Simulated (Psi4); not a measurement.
**HF/STO-3G run of CH2ClF (SMILES FCCl)**

What is the vertical electron affinity of CH2ClF at HF/STO-3G? 

Program for the calculation: Psi4 1.11.

1 further run of the same task is left out (set aside as unsound or not needed).

### Step 1. The system as given

The species is CH2ClF (5 atoms), meant as a singlet with charge 0. SMILES: `FCCl`. The coordinates come from a PBE0-D4/def2-TZVP relaxation.

Bond lengths: F1–C2 1.355 Å, C2–Cl3 1.766 Å, C2–H4 1.089 Å, C2–H5 1.089 Å. Angles: F1–C2–Cl3 110.5°, F1–C2–H4 109.3°, F1–C2–H5 109.3°, Cl3–C2–H4 107.8°, Cl3–C2–H5 107.8°, H4–C2–H5 112.3°.

### Step 2. A single-point energy at HF/STO-3G

run.py

```python
import psi4

psi4.set_memory('2200 MB')
psi4.set_num_threads(1)
psi4.core.set_output_file('psi4.out', False)

mol = psi4.geometry("""
0 1
F     -0.970450     0.560520     0.766500
C      0.083560     0.089320     0.058070
Cl    -0.422970    -1.232890    -0.998060
H      0.832130    -0.302600     0.745580
H      0.477720     0.885670    -0.572080
symmetry c1
no_reorient
no_com
""")

options = {'basis': 'STO-3G', 'puream': True, 'e_convergence': 1e-09, 'd_convergence': 1e-08, 'scf_type': 'pk'}
psi4.set_options(options)

E, wfn = psi4.energy('hf', return_wfn=True)
psi4.oeprop(wfn, 'WIBERG_LOWDIN_INDICES', 'QUADRUPOLE', 'MULLIKEN_CHARGES')
print(f'total energy {E:.8f} hartree = {E * 27.211386:.5f} eV')
```

Launch:

```console
$ python run.py
```

psi4.out (excerpt; [...] marks lines left out):

```text
[...]
  Running in c1 symmetry.
[...]
  Nuclear repulsion =  101.669889195457586
[...]
  Multiplicity = 1
[...]
  Nalpha       = 17
  Nbeta        = 17
[...]
    Number of basis functions: 21
[...]
   @RHF iter   1:  -591.05845469399787   -1.30927e+00   1.81773e-02 DIIS/ADIIS
[...]
   @RHF iter  10:  -591.16931057420265   -2.27374e-13   1.38145e-09 DIIS
[...]
    Orbital Energies [Eh]
    ---------------------
    Doubly Occupied:
       1A   -103.701115     2A    -25.989490     3A    -11.206910
       4A    -10.384783     5A     -7.829037     6A     -7.823217
       7A     -7.823132     8A     -1.545179     9A     -1.074587
      10A     -0.863720    11A     -0.681195    12A     -0.622443
      13A     -0.579999    14A     -0.478252    15A     -0.441445
      16A     -0.402377    17A     -0.390633
[...]
  @RHF Final Energy:  -591.16931057420265
   => Energetics <=
    Nuclear Repulsion Energy =            101.6698891954575856
    One-Electron Energy =               -1022.0033747978100109
    Two-Electron Energy =                 329.1641750281497139
    Total Energy =                       -591.1693105742026546
[...]
 Multipole Moments:
 ------------------------------------------------------------------------------------
     Multipole            Electronic (a.u.)      Nuclear  (a.u.)        Total (a.u.)
 ------------------------------------------------------------------------------------
 L = 1.  Multiply by 2.5417464519 to convert [e a0] to [Debye]
 Dipole X            :         27.2415298          -26.6703284            0.5712014
 Dipole Y            :         28.4662270          -27.9593673            0.5068597
 Dipole Z            :         18.3439090          -18.0404594            0.3034496
 Magnitude           :                                                    0.8217417
 L = 2.  Multiply by 1.3450342976 to convert [e a0^2] to [Debye ang]
 Quadrupole XX       :        -61.4278186           44.5664275          -16.8613910
 Quadrupole XY       :        -15.0814378           14.9468873           -0.1345506
[...]
  Mulliken Charges: (a.u.)
   Center  Symbol    Alpha    Beta     Spin     Total
       1     F     4.56025  4.56025  0.00000 -0.12050
       2     C     2.96416  2.96416  0.00000  0.07167
       3    CL     8.57957  8.57957  0.00000 -0.15915
       4     H     0.44800  0.44800  0.00000  0.10399
       5     H     0.44800  0.44800  0.00000  0.10399
   Total alpha = 17.00000, Total beta = 17.00000, Total charge =  0.00000
  Wiberg Bond Indices using Orthogonal Lowdin Orbitals:
[...]
```

On the terminal:

```text
total energy -591.16931057 hartree = -16086.53630 eV
```

It took 1.1 s on 1 thread of Intel Xeon 6975P-C (Granite Rapids), shared host; peak memory 0.18 GiB.

### Step 3. The doublet anion, same level

job.json

```json
{
  "schema_name": "qcschema_input",
  "schema_version": 1,
  "molecule": {
    "schema_name": "qcschema_molecule",
    "schema_version": 2,
    "symbols": ["F", "C", "Cl", "H", "H"],
    "geometry": [-1.83388472, 1.05922929, 1.44847507, 0.15790551, 0.16879034, 0.1097364, -0.79929746, -2.32982444, -1.88606006, 1.5724978, -0.57183113, 1.408942, 0.90275996, 1.67367374, -1.08107452],
    "molecular_charge": -1,
    "molecular_multiplicity": 2,
    "fix_symmetry": "c1",
    "fix_com": true,
    "fix_orientation": true
  },
  "driver": "energy",
  "model": {
    "method": "hf",
    "basis": "STO-3G"
  },
  "keywords": {
    "reference": "uhf",
    "puream": true,
    "e_convergence": 1e-09,
    "d_convergence": 1e-08,
    "scf_type": "pk",
    "maxiter": 100,
    "scf_properties": ["WIBERG_LOWDIN_INDICES", "MAYER_INDICES", "DIPOLE"]
  }
}
```

Launch:

```console
$ psi4 --qcschema job.json -n 1 --memory 2200MB
```

stdout (excerpt; [...] marks lines left out):

```text
[...]
  Running in c1 symmetry.
[...]
  Nuclear repulsion =  101.669889247299864
[...]
  Multiplicity = 2
[...]
  Nalpha       = 18
  Nbeta        = 17
[...]
    Number of basis functions: 21
[...]
   @UHF iter   1:  -590.81402742769285   -1.06485e+00   8.07192e-03 ADIIS/DIIS
[...]
   @UHF iter  13:  -590.84226829595502   -1.13687e-13   5.45266e-09 DIIS
[...]
   @S^2 Observed:                7.570828467E-01
[...]
    Orbital Energies [Eh]
    ---------------------
    Alpha Occupied:
       1A   -103.158070     2A    -25.617030     3A    -10.729321
       4A     -9.876958     5A     -7.326255     6A     -7.313698
       7A     -7.313615     8A     -1.217992     9A     -0.705342
      10A     -0.537897    11A     -0.337844    12A     -0.302496
      13A     -0.263565    14A     -0.150068    15A     -0.139708
      16A     -0.034247    17A     -0.025752    18A      0.293857
    Alpha Virtual:
      19A      0.931019    20A      0.976606    21A      1.004139
    Beta Occupied:
[...]
  @UHF Final Energy:  -590.84226829595502
   => Energetics <=
    Nuclear Repulsion Energy =            101.6698892472998637
    One-Electron Energy =               -1035.5846917453523020
    Two-Electron Energy =                 343.0725342020975290
    Total Energy =                       -590.8422682959549093
  UHF NO Occupations:
  HONO-2 :   16  A 1.9988393
  HONO-1 :   17  A 1.9987547
[...]
 Multipole Moments:
 ------------------------------------------------------------------------------------
     Multipole            Electronic (a.u.)      Nuclear  (a.u.)        Total (a.u.)
 ------------------------------------------------------------------------------------
 L = 1.  Multiply by 2.5417464519 to convert [e a0] to [Debye]
 Dipole X            :         27.5265247          -26.6703285            0.8561962
 Dipole Y            :         29.3548026          -27.9593672            1.3954354
 Dipole Z            :         19.0685785          -18.0404595            1.0281190
 Magnitude           :                                                    1.9332202
[...]
```

The result, in JSON:

```text
{
 "driver": "energy",
 "model": {
  "method": "hf",
  "basis": "STO-3G"
 },
 "success": true,
 "return_result": -590.842268295955,
 "properties": {
  "calcinfo_nbasis": 21,
  "calcinfo_nmo": 21,
  "calcinfo_nalpha": 18,
  "calcinfo_nbeta": 17,
  "calcinfo_natom": 5,
  "nuclear_repulsion_energy": 101.66988924729986,
  "return_energy": -590.842268295955,
  "scf_one_electron_energy": -1035.5846917453523,
  "scf_two_electron_energy": 343.07253420209753,
  "scf_dipole_moment": [0.8561961788806407, 1.3954354254973254, 1.0281189559772592],
  "scf_total_energy": -590.842268295955,
  "scf_iterations": 13
 }
}
```

Wall time 1.1 s (1 thread of Intel Xeon 6975P-C (Granite Rapids), shared host); peak memory 0.18 GiB.

### Step 4. Outcome

Level: HF/STO-3G.

| quantity | value |
| --- | --- |
| singlet CH2ClF: total energy | -591.16931 Eh |
| singlet CH2ClF: dipole moment | 2.09 D |
| singlet CH2ClF: HOMO energy | -10.63 eV |
| singlet CH2ClF: LUMO energy | 9.94 eV |
| singlet CH2ClF: HOMO–LUMO gap | 20.57 eV |
| doublet anion: total energy | -590.84227 Eh |
| doublet anion: HOMO energy (highest over α and β) | 8.00 eV |
| doublet anion: LUMO energy (lowest over α and β) | 23.39 eV |
| doublet anion: ⟨S²⟩ | 0.757 |
| vertical electron affinity (to the doublet anion) | -8.899 eV |

**Reading.** The anion lies 8.90 eV (859 kJ/mol) above the neutral: the electron isn't bound at this level, and such a value depends on the basis. Without diffuse functions anions come out too high. Hartree–Fock misses the correlation that binds many anions. In a minimal basis such a difference can be off by several eV, whatever the method. Mulliken charges (singlet CH2ClF) run from -0.16 on Cl3 to +0.10 on H4; they depend strongly on the basis. The HOMO (doublet anion) lies at positive energy, 8.00 eV: the electron is unbound at this level or held by a compact basis; values depend on the basis.
